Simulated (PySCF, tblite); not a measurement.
# C₃H₇NO₂: geometry, infrared bands, NMR shifts, spin-spin couplings and electronic excitations, part 2 of 2

tblite 0.8.0 and PySCF 2.14.0. Atoms count from 0. The steps go on from the part before.

## (7) Ultraviolet spectrum: B3LYP/def2-SVPD

The job: settings as JSON, then the geometry in Å.

```
{"job": {"kind": "uv", "xc": "B3LYP", "basis": "def2-SVPD", "ip": true}, "charge": 0, "multiplicity": 1}
C     -1.335754     0.578906     0.495233
C     -0.382853    -0.547154     0.128252
C      0.775530    -0.102973    -0.735760
N      1.685744     0.859800    -0.028546
O      1.851152     0.701460     1.158555
O      2.214608     1.707593    -0.706895
H     -2.194375     0.196812     1.066047
H     -1.727842     1.084559    -0.401587
H     -0.833783     1.333471     1.119611
H     -0.914942    -1.336120    -0.428613
H      0.021318    -1.018613     1.036848
H      0.464746     0.414720    -1.652242
H      1.427204    -0.944837    -1.015317
```

With the program's defaults for keys left out, this is: TDDFT B3LYP/def2-SVPD, vertical, gas phase, core orbitals frozen in the response.

What it wrote:

```text
coarse grid: 10832 points
cycle   1  E = -323.1107020724  dE =  9.859e-01  |g| = 1.159e+00  |ddm| = 4.869e+00
cycle   2  E = -322.5196476614  dE =  5.911e-01  |g| = 2.201e+00  |ddm| = 3.098e+00
cycle   3  E = -323.3594185667  dE = -8.398e-01  |g| = 1.168e-01  |ddm| = 2.086e+00
cycle   4  E = -323.3607559637  dE = -1.337e-03  |g| = 9.606e-02  |ddm| = 2.243e-01
cycle   5  E = -323.3624117924  dE = -1.656e-03  |g| = 4.884e-02  |ddm| = 1.189e-01
cycle   6  E = -323.3628661590  dE = -4.544e-04  |g| = 8.742e-03  |ddm| = 4.301e-02
cycle   7  E = -323.3628814364  dE = -1.528e-05  |g| = 1.823e-03  |ddm| = 9.971e-03
cycle   8  E = -323.3628820784  dE = -6.420e-07  |g| = 4.507e-04  |ddm| = 2.255e-03
final grid: 104640 points
cycle   9  E = -323.4285551435  dE = -3.439e-05  |g| = 5.830e-03  |ddm| = 9.920e-02
cycle  10  E = -323.4285437947  dE =  1.135e-05  |g| = 9.624e-03  |ddm| = 1.564e-02
cycle  11  E = -323.4285623853  dE = -1.859e-05  |g| = 1.302e-03  |ddm| = 9.358e-03
cycle  12  E = -323.4285627028  dE = -3.176e-07  |g| = 3.345e-04  |ddm| = 1.398e-03
cycle  13  E = -323.4285627082  dE = -5.328e-09  |g| = 2.963e-04  |ddm| = 4.914e-04
cycle  14  E = -323.4285627253  dE = -1.710e-08  |g| = 3.239e-05  |ddm| = 2.552e-04
cycle  15  E = -323.4285627255  dE = -2.236e-10  |g| = 8.625e-06  |ddm| = 5.846e-05
converged SCF energy = -323.4285627255

Static polarisability (au): isotropic 55.151, principal 48.941 54.466 62.047

Singlet excitations
state   eV       nm        f      main configurations
  1   4.2812    289.6   0.00006   H->L 0.98
  2   4.6195    268.4   0.00003   H-1->L 0.98
  3   6.7168    184.6   0.00432   H-3->L 0.92
  4   7.0131    176.8   0.11707   H-2->L 0.65, H-4->L 0.21
  5   7.1492    173.4   0.03112   H-4->L 0.51, H-5->L 0.26, H-2->L 0.17
  6   7.1985    172.2   0.02017   H-5->L 0.71, H-4->L 0.26
  7   7.8376    158.2   0.01063   H->L+1 0.96
  8   8.0888    153.3   0.01551   H-1->L+1 0.96
  9   8.4654    146.5   0.00212   H-2->L+1 0.90
 10   8.4792    146.2   0.00306   H-6->L 0.90

Triplet excitations (Tamm-Dancoff, eV): 3.7379 3.7857 4.0873 6.6802
Vertical ionisation energy (delta-SCF) = 11.0451 eV
Vertical electron affinity (delta-SCF) = -0.2212 eV
```

Wall time 1.7 min (1 thread of Intel Xeon 6975P-C, shared host); peak memory 0.91 GiB.

Frontier orbitals and where they lie:

```csv
orbital,eV,atoms
HOMO−3,-9.93,"C1 27 %, C0 23 %, H10 15 %"
HOMO−2,-9.09,"O5 43 %, O4 42 %, N3 13 %"
HOMO−1,-8.74,"O4 50 %, O5 20 %, N3 13 %"
HOMO,-8.47,"O5 57 %, O4 29 %, N3 5 %"
LUMO,-2.25,"N3 37 %, O5 28 %, O4 28 %"
LUMO+1,0.19,"C2 16 %, C0 14 %, C1 14 %"
LUMO+2,0.97,"C0 20 %, H12 14 %, H6 12 %"
```

With each of the 10 states as a Gaussian band of 0.4 eV half-width at 1/e, the curve within the window shown has maxima at 176 nm (ε 6,700) L/(mol cm). Beyond the last state computed it falls off for lack of states. The curve at chosen wavelengths:

nm, ε (L/mol/cm) and a bar:
```
      141        151 #
      149        750 ####
      157       1060 #####
      164       1986 ##########
      172       5956 ##############################
      180       5621 ############################
      188       1935 ##########
      196        321 ##
      203         44 
      211          3 
      219          0 
      227          0 
      235          0 
      242          0 
      250          1 
      258          1 
      266          2 
      274          3 
      281          3 
      289          3 
      297          3 
      305          2 
      313          1 
      320          1 
      328          1 
      336          0
```

Further results of this job:

```csv
property,computed
dipole moment (D),3.77
polarisability (Å³),8.17
HOMO–LUMO gap (eV),6.23
−ε(HOMO) (eV),8.47
```

## (8) Shielding tensors: B3LYP/pcSseg-2

Settings changed since step 7:

```diff
@@ -1,2 +1,2 @@
-{"job": {"kind": "uv", "xc": "B3LYP", "basis": "def2-SVPD", "ip": true}, "charge": 0, "multiplicity": 1}
+{"job": {"kind": "nmr", "xc": "B3LYP", "basis": "pcSseg-2", "pop": false}, "charge": 0, "multiplicity": 1}
 C     -1.335754     0.578906     0.495233
```

Method: GIAO B3LYP/pcSseg-2 NMR shielding, non-relativistic, gas phase.

What it wrote:

```text
coarse grid: 10832 points
cycle   1  E = -323.5145628942  dE =  1.015e+00  |g| = 1.220e+00  |ddm| = 2.369e+00
cycle   2  E = -322.8851930575  dE =  6.294e-01  |g| = 2.341e+00  |ddm| = 2.055e+00
cycle   3  E = -323.7735103321  dE = -8.883e-01  |g| = 1.375e-01  |ddm| = 1.449e+00
cycle   4  E = -323.7754321678  dE = -1.922e-03  |g| = 1.073e-01  |ddm| = 1.580e-01
cycle   5  E = -323.7774415869  dE = -2.009e-03  |g| = 5.314e-02  |ddm| = 8.255e-02
cycle   6  E = -323.7779411004  dE = -4.995e-04  |g| = 1.135e-02  |ddm| = 3.234e-02
cycle   7  E = -323.7779655013  dE = -2.440e-05  |g| = 2.187e-03  |ddm| = 7.744e-03
cycle   8  E = -323.7779664044  dE = -9.031e-07  |g| = 5.296e-04  |ddm| = 2.028e-03
final grid: 104640 points
cycle   9  E = -323.7824261485  dE = -7.555e-05  |g| = 6.112e-03  |ddm| = 5.211e-02
cycle  10  E = -323.7824159066  dE =  1.024e-05  |g| = 9.446e-03  |ddm| = 9.517e-03
cycle  11  E = -323.7824338686  dE = -1.796e-05  |g| = 1.537e-03  |ddm| = 6.062e-03
cycle  12  E = -323.7824342398  dE = -3.713e-07  |g| = 4.559e-04  |ddm| = 1.019e-03
cycle  13  E = -323.7824342553  dE = -1.548e-08  |g| = 3.739e-04  |ddm| = 4.265e-04
cycle  14  E = -323.7824342801  dE = -2.481e-08  |g| = 7.576e-05  |ddm| = 2.243e-04
cycle  15  E = -323.7824342812  dE = -1.105e-09  |g| = 1.321e-05  |ddm| = 5.752e-05
cycle  16  E = -323.7824342813  dE = -3.274e-11  |g| = 2.752e-06  |ddm| = 9.394e-06
converged SCF energy = -323.7824342813

GIAO shielding tensors (ppm)
atom      isotropic    diamagn.    paramagn.     s11        s22        s33       span
  0 C      166.203     239.495     -73.292    151.338    165.052    182.218     30.880
  1 C      154.742     240.285     -85.543    147.957    153.302    162.967     15.010
  2 C       98.374     244.381    -146.007     56.982     90.151    147.989     91.007
  3 N     -164.072     306.940    -471.012   -297.799   -238.211     43.794    341.593
  4 O     -320.569     396.209    -716.777   -704.456   -440.100    182.850    887.306
  5 O     -350.574     392.585    -743.159   -732.670   -439.515    120.464    853.133
  6 H       30.270      28.964       1.307     26.127     27.765     36.919     10.792
  7 H       30.726      29.914       0.812     26.907     28.572     36.699      9.792
  8 H       30.325      29.916       0.408     26.223     29.584     35.167      8.944
  9 H       29.949      30.472      -0.522     25.594     28.549     35.705     10.111
 10 H       28.886      30.632      -1.746     25.427     26.912     34.320      8.892
 11 H       27.313      31.072      -3.759     24.317     27.279     30.343      6.026
 12 H       27.227      29.530      -2.303     24.561     26.422     30.698      6.137
```

Wall time 32 s (1 thread of Intel Xeon 6975P-C, shared host); peak memory 1.3 GiB.

In short: δ C2 80.8, C1 24.5, C0 13.0, N3 422.6, H11 4.12, H9 1.97 ppm (means over like atoms).

## (9) Comparing the runs: NMR shifts

Shifts (ppm) of some atoms, chosen among heavy atoms and hydrogens apart, means over like atoms, with basis size and wall time:

```csv
run,C2,C1,C0,H11,H9,N3,O4,functions,time
PBE0/pcSseg-1,77.2,21.9,12.3,4.00,1.82,411.7,667.4,137,8.6 s
B3LYP/pcSseg-2,80.8,24.5,13.0,4.12,1.97,422.6,661.4,314,32 s
measured,77.4,21.2,10.8,4.28,2.01,–,–,–,–
```

Measured: solution, not stated per compound (mostly CDCl3 or CCl4); Pretsch, Buehlmann, Badertscher, Structure Determination of Organic Compounds, 4th ed. (2009).

## (10) Results

This closing draws on all 2 parts.

| quantity | value |
| --- | --- |
| strongest single infrared mode (GFN2-xTB) | 1703 cm⁻¹, 463 km/mol |
| zero-point energy (GFN2-xTB) | 66.2 kcal/mol |
| point group | C1 |
| rotational constants (main isotopes) | 6.62, 2.43, 2.29 GHz |
| ¹³C shifts against TMS (PBE0/pcSseg-1) | 77.2, 21.9, 12.3 ppm |
| ¹H shifts against TMS (PBE0/pcSseg-1, means over atoms taken as alike) | 4.00, 1.82, 0.98 ppm |
| ¹⁵N shifts against NH3 (PBE0/pcSseg-1) | 411.7 ppm |
| ¹⁷O shifts against H2O (PBE0/pcSseg-1, means over atoms taken as alike) | 667.4 ppm |
| measured, and computed on the same scale | C2 δ 77.4, 77.2; C1 δ 21.2, 21.9; C0 δ 10.8, 12.3; H11 δ 4.28, 4.00; H9 δ 2.01, 1.82; H6 δ 1.03, 0.98 ppm |
| largest coupling of the table (B3LYP/pcJ-1) | ¹J(C,H) C2–H11, 149.0 Hz |
| lowest singlet (B3LYP/def2-SVPD) | 4.28 eV (290 nm), f = 0.000 |
| brightest single state of those computed | state 4, 7.01 eV, f = 0.117 |
| lowest triplet | 3.74 eV |
| vertical ionisation energy (ΔSCF) | 11.05 eV |
| vertical electron affinity (ΔSCF) | -0.22 eV (unbound: the value hangs on the basis) |
| range of the shift of N3 | 411.7 to 422.6 ppm |

In words: The lowest mode is slightly imaginary (7i cm⁻¹), a soft motion within the noise of the Hessian, so the minimum is not strictly shown. The strongest single mode, at 1703 cm⁻¹, moves mainly N3. Unscaled tight-binding wavenumbers are off by several per cent, some by more. Its intensities can rank the bands wrongly. C2 (sp3 CH2 bonded to N) lies farthest downfield among carbon, at 77.2 ppm; pulled downfield by the heteroatom. H11, H12 (mean) (hydrogen on an sp3 CH2 bonded to N) lies farthest downfield among hydrogen, at 4.00 ppm; its carbon carries N, hence the downfield position. At PBE0/pcSseg-1: The largest span, 891 ppm, is at O4, O5, where the paramagnetic term is -730 ppm. Against the measured ¹³C shifts the unscaled results are off by 0.8 ppm on average (signed mean +0.7, 3 signals). Vibration, temperature and solvent are missing from the calculation, and it holds one conformer, so part of the miss against the measured shifts is not the functional's. In the run at B3LYP/pcJ-1, the largest coupling of the table is C2–H11 (mean over like pairs), 149.0 Hz, of which the Fermi-contact term gives 147.9 Hz. Couplings across rotatable bonds belong to this one conformer; where others are populated, the observed values are averages, and the simulated multiplets take (2 J gauche + J anti)/3 across rotating chain bonds. The orbital energy would give 8.47 eV for ionisation, ΔSCF gives 11.05 eV. In ppm, N3 moves most: its shift spreads over 10.9 ppm, from 411.7 (PBE0/pcSseg-1) to 422.6 (B3LYP/pcSseg-2).
